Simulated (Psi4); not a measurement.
# TPSS/aug-cc-pVDZ run of BNH3Cl (SMILES NBCl)

What is the vertical singlet–triplet gap of BNH3Cl at TPSS/aug-cc-pVDZ? 

The calculation is run with Psi4 1.11.

1 further run of the same task is left out (set aside as unsound or not needed). Runs told in other sessions of the task aren't counted.

**1. The structure to begin with**

BNH3Cl has 6 atoms, charge 0, and is taken as a singlet. SMILES: `NBCl`. The coordinates come from a PBE0-D4/def2-TZVP relaxation.

Bond lengths: N1–B2 1.383 Å, B2–Cl3 1.768 Å, N1–H4 1.005 Å, N1–H5 1.006 Å, B2–H6 1.191 Å. Angles: N1–B2–Cl3 119.7°, N1–B2–H6 121.5°, Cl3–B2–H6 118.8°, B2–N1–H4 122.2°, B2–N1–H5 123.2°, H4–N1–H5 114.7°.

**2. The energy at TPSS/aug-cc-pVDZ**

Contents of job.py:

```python
import psi4

psi4.set_memory('2200 MB')
psi4.set_num_threads(1)
psi4.set_output_file('run.log', False)

molecule = psi4.geometry("""
0 1
N
B 1 1.382693
Cl 2 1.767892 1 119.71538
H 1 1.005162 2 122.18092 3 179.98562
H 1 1.006328 4 114.654 2 -179.99702
H 2 1.190998 1 121.49681 4 -0.00695
units angstrom
symmetry c1
no_reorient
no_com
""")

options = {'basis': 'aug-cc-pVDZ', 'reference': 'rks', 'puream': True, 'e_convergence': 1e-09, 'd_convergence': 1e-08, 'scf_type': 'pk', 'dft_radial_points': 99, 'dft_spherical_points': 590}
psi4.set_options(options)

result, w = psi4.energy("tpss", return_wfn=True)
print(f'tpss energy: {result:.10f} Eh')
for k, v in sorted(psi4.core.scalar_variables().items()):
    print(f'{k:45s} {v:18.10f}')
```

The run is started by

```bash
$ python job.py
```

run.log (excerpt; [...] marks lines left out):

```text
[...]
  Running in c1 symmetry.
[...]
  Nuclear repulsion =   85.398168552901993
[...]
  Multiplicity = 1
[...]
  Nalpha       = 16
  Nbeta        = 16
[...]
    Number of basis functions: 100
[...]
   @RKS iter   1:  -541.30864264848526   -3.65065e-02   9.57546e-03 DIIS/ADIIS
[...]
   @RKS iter  12:  -541.74556749676219   -7.95808e-13   1.64024e-09 DIIS
[...]
    Orbital Energies [Eh]
    ---------------------
    Doubly Occupied:
       1A   -100.993000     2A    -14.133471     3A     -9.231982
       4A     -7.009153     5A     -7.003444     6A     -7.001836
       7A     -6.636232     8A     -0.836729     9A     -0.761984
      10A     -0.495949    11A     -0.488634    12A     -0.393984
      13A     -0.336674    14A     -0.317113    15A     -0.269537
      16A     -0.262345
[...]
  @RKS Final Energy:  -541.74556749676219
   => Energetics <=
    Nuclear Repulsion Energy =             85.3981685529019927
    One-Electron Energy =                -914.3683038384845077
    Two-Electron Energy =                 327.6517749268531929
    DFT Exchange-Correlation Energy =     -40.4272071380328342
    Empirical Dispersion Energy =           0.0000000000000000
    VV10 Nonlocal Energy =                  0.0000000000000000
    Total Energy =                       -541.7455674967621917
[...]
 Multipole Moments:
 ------------------------------------------------------------------------------------
     Multipole            Electronic (a.u.)      Nuclear  (a.u.)        Total (a.u.)
 ------------------------------------------------------------------------------------
 L = 1.  Multiply by 2.5417464519 to convert [e a0] to [Debye]
 Dipole X            :          0.0001157           -0.0000795            0.0000362
 Dipole Y            :         -2.7356232            3.1514198            0.4157966
 Dipole Z            :          2.9634541           -3.9451271           -0.9816730
 Magnitude           :                                                    1.0660998
[...]
```

The script printed:

```text
tpss energy: -541.7455674968 Eh
CURRENT ENERGY                                   -541.7455674968
CURRENT REFERENCE ENERGY                         -541.7455674968
DD SOLVATION ENERGY                                 0.0000000000
DFT FUNCTIONAL TOTAL ENERGY                      -541.7455674968
DFT TOTAL ENERGY                                 -541.7455674968
DFT VV10 ENERGY                                     0.0000000000
DFT XC ENERGY                                     -40.4272071380
GRID ELECTRONS ALPHA                               15.9999999033
GRID ELECTRONS BETA                                15.9999999033
GRID ELECTRONS TOTAL                               31.9999998065
NUCLEAR REPULSION ENERGY                           85.3981685529
ONE-ELECTRON ENERGY                              -914.3683038385
PCM POLARIZATION ENERGY                             0.0000000000
PE ENERGY                                           0.0000000000
SCF ITERATION ENERGY                             -541.7455674968
SCF ITERATIONS                                     12.0000000000
SCF TOTAL ENERGY                                 -541.7455674968
TWO-ELECTRON ENERGY                               327.6517749269
XC GRID RADIAL POINTS                              99.0000000000
XC GRID SPHERICAL POINTS                          590.0000000000
XC GRID TOTAL POINTS                           337825.0000000000
```

Wall time 33 s (1 thread of Intel Xeon 6975P-C (Granite Rapids), shared host); peak memory 1.3 GiB.

**3. The triplet: energy and gradient at UTPSS/aug-cc-pVDZ**

Contents of calc.inp:

```
memory 2200 mb

molecule molecule1 {
  0 3
  N     -0.395600    -0.007800    -0.658000
  B      0.369600    -0.158900     0.483700
  Cl     0.529900     1.189300     1.616000
  H     -0.511800    -0.749300    -1.326600
  H     -0.878600     0.844500    -0.888200
  H      0.928800    -1.181900     0.727100
  symmetry c1
  no_reorient
  no_com
}

set {
  reference            uks
  puream               true
  e_convergence        1e-09
  d_convergence        1e-08
  scf_type             pk
  dft_radial_points    99
  dft_spherical_points 590
  maxiter              100
}

e_tot, wfn = gradient('tpss/aug-cc-pVDZ', return_wfn=True)
oeprop(wfn, 'WIBERG_LOWDIN_INDICES', 'MAYER_INDICES', 'QUADRUPOLE')
```

The run is started by

```bash
$ psi4 -n 1 calc.inp calc.out
```

calc.out (excerpt; [...] marks lines left out):

```text
[...]
  Running in c1 symmetry.
[...]
  Nuclear repulsion =   85.398153537645058
[...]
  Multiplicity = 3
[...]
  Nalpha       = 17
  Nbeta        = 15
[...]
    Number of basis functions: 100
[...]
   @UKS iter   1:  -540.81088350990251    4.61252e-01   1.13054e-02 ADIIS/DIIS
[...]
   @UKS iter  17:  -541.52590419201772   -1.02318e-11   7.19921e-09 DIIS
[...]
   @S^2 Observed:                2.007144535E+00
[...]
    Orbital Energies [Eh]
    ---------------------
    Alpha Occupied:
       1A   -101.023321     2A    -14.214295     3A     -9.259520
       4A     -7.036727     5A     -7.034329     6A     -7.028291
       7A     -6.573988     8A     -0.906328     9A     -0.783037
      10A     -0.543696    11A     -0.530547    12A     -0.396849
      13A     -0.381980    14A     -0.327481    15A     -0.319811
      16A     -0.273555    17A     -0.053648
    Alpha Virtual:
      18A     -0.040688    19A     -0.002883    20A      0.012755
      21A      0.015045    22A      0.029473    23A      0.044928
      24A      0.057081    25A      0.073729    26A      0.081468
[...]
  @UKS Final Energy:  -541.52590419201772
   => Energetics <=
    Nuclear Repulsion Energy =             85.3981535376450580
    One-Electron Energy =                -913.5055154538918032
    Two-Electron Energy =                 326.9846502183888788
    DFT Exchange-Correlation Energy =     -40.4031924941598817
    Empirical Dispersion Energy =           0.0000000000000000
    VV10 Nonlocal Energy =                  0.0000000000000000
    Total Energy =                       -541.5259041920177197
  UHF NO Occupations:
  HONO-2 :   15  A 1.9984882
  HONO-1 :   16  A 1.0000000
[...]
  -Total Gradient:
     Atom            X                  Y                   Z
    ------   -----------------  -----------------  -----------------
       1        0.060632168264    -0.023129196420     0.083279410767
       2       -0.073937122028     0.048617190712    -0.088305495530
       3        0.003148894046    -0.025110470033    -0.011131042354
       4        0.002118243167     0.009053660741     0.009319542617
       5        0.008190348387    -0.011134997629     0.006006789476
       6       -0.000160914463     0.001699196439     0.000814208486
[...]
```

Wall time 75 s (1 thread of Intel Xeon 6975P-C (Granite Rapids), shared host); peak memory 1.3 GiB.

**4. What came out**

At TPSS/aug-cc-pVDZ:

| quantity | value |
| --- | --- |
| singlet: total energy | -541.74557 Eh |
| singlet: dipole moment | 2.71 D |
| singlet: HOMO energy | -7.14 eV |
| singlet: LUMO energy | -0.67 eV |
| singlet: HOMO–LUMO gap | 6.47 eV |
| triplet: total energy | -541.52590 Eh |
| triplet: dipole moment | 4.39 D |
| triplet: HOMO energy (highest over α and β) | -1.46 eV |
| triplet: ⟨S²⟩ | 2.007 |
| triplet: largest force on an atom | 6.428 eV/Å |
| vertical energy of the triplet above the singlet | 5.977 eV |

At this shape the triplet lies 5.98 eV (577 kJ/mol) above the singlet.
